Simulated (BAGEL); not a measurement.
**One shape, several levels: CF+ (SMILES [C+]F)**

Aim: a comparison of 3 runs (PBE0/def2-TZVP, CASPT2(10,8)/def2-TZVP, RI-MP2/def2-TZVP) of CF+. 

Program for the calculation: BAGEL 1.2.2.

## (1) The structure to begin with

CF+: 2 atoms, total charge +1, spin state singlet. As SMILES, `[C+]F`. The C1–F2 distance was set to 0.980 Å, away from the relaxed value.

Bond lengths: C1–F2 0.980 Å.

## (2) A single-point energy at PBE0/def2-TZVP (density fitting with svp-jkfit) (run 1)

File dft.json:

```json
{ "bagel": [

{
  "title": "molecule",
  "basis": "def2-tzvp.json",
  "df_basis": "svp-jkfit",
  "angstrom": "true",
  "geometry": [
    { "atom": "C", "xyz": [       0.344623,      -0.112592,       0.177237 ] },
    { "atom": "F", "xyz": [      -0.492270,       0.160830,      -0.253170 ] }
  ]
},

{
  "title": "ks",
  "xc_func": "pbe0",
  "charge": 1
},

{
  "title": "print",
  "file": "orbitals.molden",
  "orbitals": "true"
}

]}
```

The basis set def2-TZVP is read from a file made from the Basis Set Exchange's data (not shown).

The run is started by

```console
$ BAGEL_NUM_THREADS=1 BAGEL dft.json > dft.out
```

The log of the run:

```text
* using 1 threads per process

  ===============================================================
  ===============================================================

  *** Geometry ***

  { "atom" : "C", "xyz" : [      0.651243,     -0.212768,      0.334929 ] },
  { "atom" : "F", "xyz" : [     -0.930255,      0.303925,     -0.478422 ] },

  Number of auxiliary basis functions:      152

  Since a DF basis is specified, we compute 2- and 3-index integrals:
    o Being stored without compression. Storage requirement is 0.005 GB

  Number of basis functions:       62
  Number of electrons      :       15

    * METHOD: MOLECULE                             0.03

  *** Kohn-Sham DFT ***

    * Removing 2027 points whose weight is below 1.00e-10
    * Grid points: 27785

  === Nuclear Repulsion ===
    29.1587492834

       - DIIS with orbital gradients will be used.

  === KS iteration (pbe0 / def2-tzvp.json) ===
      0       -119.91740210          0.27191031           0.05
      1       -118.11181970          0.32104449           0.04
      2       -125.93418795          0.22208393           0.03
      3       -136.21950114          0.10928523           0.03
      4       -137.22919848          0.02271259           0.03
      5       -137.25319963          0.01548615           0.03
      6       -137.27421679          0.00289674           0.03
      7       -137.27489633          0.00053744           0.03
      8       -137.27492395          0.00001809           0.03
      9       -137.27492400          0.00000139           0.03
     10       -137.27492400          0.00000025           0.03
     11       -137.27492400          0.00000004           0.03
     12       -137.27492400          0.00000000           0.03
    * SCF iteration converged.

    * Permanent dipole moment:
           (    0.007538,    -0.002463,     0.003876) a.u.

    * METHOD: KS                                   0.57

    * METHOD: PRINT                                0.02

  ===============================================================
```

It took 0.99 s on 1 thread of AMD EPYC 7R43 (Zen 3), shared host; peak memory 0.11 GiB.

## (3) The energy at CASPT2(10,8)/def2-TZVP (density fitting with svp-jkfit) (run 2)

File calc.json:

```json
{ "bagel": [

{
  "title": "molecule",
  "basis": "def2-tzvp.json",
  "df_basis": "svp-jkfit",
  "angstrom": true,
  "geometry": [
    { "atom": "C", "xyz": [       0.344623,      -0.112592,       0.177237 ] },
    { "atom": "F", "xyz": [      -0.492270,       0.160830,      -0.253170 ] }
  ]
},

{ "title": "hf", "charge": 1 },

{ "title": "casscf", "nstate": 1, "nact": 8, "nclosed": 2, "charge": 1, "nspin": 0, "maxiter": 200, "natocc": true },

{ "title": "print", "file": "orbitals.molden", "orbitals": true },

{ "title": "smith", "method": "caspt2", "ms": true, "xms": true, "sssr": true, "shift": 0.2, "shift_imag": true, "ncore": 2 }

]}
```

The basis set def2-TZVP is read from a file made from the Basis Set Exchange's data (not shown).

The run is started by

```console
$ BAGEL_NUM_THREADS=1 BAGEL calc.json > calc.out
```

The log of the run:

```text
* using 1 threads per process

  ===============================================================
  ===============================================================

  *** Geometry ***

  { "atom" : "C", "xyz" : [      0.651243,     -0.212768,      0.334929 ] },
  { "atom" : "F", "xyz" : [     -0.930255,      0.303925,     -0.478422 ] },

  Number of auxiliary basis functions:      152

  Since a DF basis is specified, we compute 2- and 3-index integrals:
    o Being stored without compression. Storage requirement is 0.005 GB

[... 20 lines left out ...]
    * Permanent dipole moment:
[... 34 lines left out ...]
     * ci vector, state   0, <S^2> = -0.0000
[... 22 lines left out ...]
       #      aibj      arbs      arbi      airj      risj      airs      arst      rist         Etot      error   time
[... 9 lines left out ...]
      ------------------------------------------------------------------------------------------------------------------

    * CASPT2 energy : state  0     -137.1662551646
        w/o shift correction       -137.1659391393
        reference weight              0.9648574019

    * METHOD: SMITH                                2.60

  ===============================================================
```

It took 4.2 s on 1 thread of AMD EPYC 7R43 (Zen 3), shared host; peak memory 0.2 GiB.

## (4) A single-point energy at RI-MP2/def2-TZVP (density fitting with svp-jkfit) (run 3)

File mp2.json:

```json
{ "bagel": [

{
  "title": "molecule",
  "basis": "def2-tzvp.json",
  "df_basis": "svp-jkfit",
  "angstrom": true,
  "geometry": [
    { "atom": "C", "xyz": [       0.344623,      -0.112592,       0.177237 ] },
    { "atom": "F", "xyz": [      -0.492270,       0.160830,      -0.253170 ] }
  ]
},

{ "title": "hf", "charge": 1 },

{ "title": "mp2", "charge": 1, "ncore": 2 }

]}
```

The basis set def2-TZVP is read from a file made from the Basis Set Exchange's data (not shown).

The run is started by

```console
$ BAGEL_NUM_THREADS=1 BAGEL mp2.json > mp2.out
```

The log of the run:

```text
* using 1 threads per process

  ===============================================================
  ===============================================================

  *** Geometry ***

  { "atom" : "C", "xyz" : [      0.651243,     -0.212768,      0.334929 ] },
  { "atom" : "F", "xyz" : [     -0.930255,      0.303925,     -0.478422 ] },

  Number of auxiliary basis functions:      152

  Since a DF basis is specified, we compute 2- and 3-index integrals:
    o Being stored without compression. Storage requirement is 0.005 GB

[... 18 lines left out ...]
    * SCF iteration converged.
[... 1 line left out ...]
    * Permanent dipole moment:
[... 2 lines left out ...]
    * METHOD: HF                                   0.06

  *** RHF ***

  === Nuclear Repulsion ===
    29.1587492834

      * DIIS with orbital gradients will be used.

  === RHF iteration (def2-tzvp.json) ===
      0       -136.84202468          0.00000000           0.00
    * SCF iteration converged.

    * Permanent dipole moment:
           (   -0.063964,     0.020898,    -0.032896) a.u.

  === DF-MP2 calculation ===

    * freezing 2 orbitals
    * 3-index integral transformation done
    * assembly done

      MP2 correlation energy:   -0.3300406842      0.00

      MP2 total energy:       -137.1720653611

    * METHOD: MP2                                  0.01

  ===============================================================
```

Run time: 0.48 s. Hardware: 1 thread of AMD EPYC 7R43 (Zen 3), shared host; peak memory 0.079 GiB.

## (5) All runs side by side

```tsv
run	level	SCF iteration cap	active rule	number of roots	energy (Eh)	wall time
1	PBE0/def2-TZVP (density fitting with svp-jkfit)	–	–	–	-137.274924	0.99 s
2	CASPT2(10,8)/def2-TZVP (density fitting with svp-jkfit)	200	valence	1	-137.166255	4.2 s
3	RI-MP2/def2-TZVP (density fitting with svp-jkfit)	–	–	–	-137.172065	0.48 s
```

## (6) What came out

```
                                                            quantity          value
                               run 3, RI-MP2/def2-TZVP: total energy  -137.17207 Eh
run 3, RI-MP2/def2-TZVP: correlation energy (2 core orbitals frozen)     -330.0 mEh
```

All runs together took 5.7 s, the longest 4.2 s.
